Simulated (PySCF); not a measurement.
Species: C3H7OS (charge -1).
Atom-mapped SMILES: `[CH3:1][O:2][CH2:3][CH2:4][S-:5]` (hydrogens: H6, H7, H8 on C1; H9, H10 on C3; H11, H12 on C4)

Structure optimised with GFN2-xTB, isolated species.

**Question.** List the bond lengths, angles and torsions at this level.

**Answer.** 
```tsv
bond	length (Å)	order
C1–O2	1.413	single
O2–C3	1.416	single
C3–C4	1.531	single
C4–S5	1.811	single
C1–H6, C1–H7, C1–H8	1.096	single
C3–H9, C3–H10	1.100	single
C4–H11, C4–H12	1.099	single
```

Bonds in one row agree within 0.01 Å and their mean is given. Orders are formal, as drawn. A selection of angles:
```tsv
angle	degrees
O2–C1–H6	107.2
O2–C1–H7	110.9
O2–C1–H8	110.4
H6–C1–H7	110.4
H7–C1–H8	108.5
C1–O2–C3	112.3
O2–C3–C4	114.5
O2–C3–H9	104.3
O2–C3–H10	110.0
C4–C3–H9	110.0
H9–C3–H10	108.6
C3–C4–S5	114.1
C3–C4–H11	108.0
C3–C4–H12	108.9
S5–C4–H11	108.1
S5–C4–H12	109.6
H11–C4–H12	108.0
```

Torsions: C1–O2–C3–C4 69° (synclinal); O2–C3–C4–S5 -86° (synclinal). The mirror-image conformer, all signs reversed, is as good.

Of the pairs four or more bonds apart, S5···H7 is among the closest relative to their van der Waals radii: 2.36 Å, 79 % of the sum of Bondi's values. O2 (ether oxygen) is bent (angle 112.3°).

Point group: C1 (no symmetry element, even within 0.4 Å). Not checked by GFN2-xTB frequencies.

The numbers are calculated, not measured.

The TDDFT B3LYP/def2-SVPD run behind this (12 atoms in its input) took 11 s of wall time on one thread (processor not recorded).
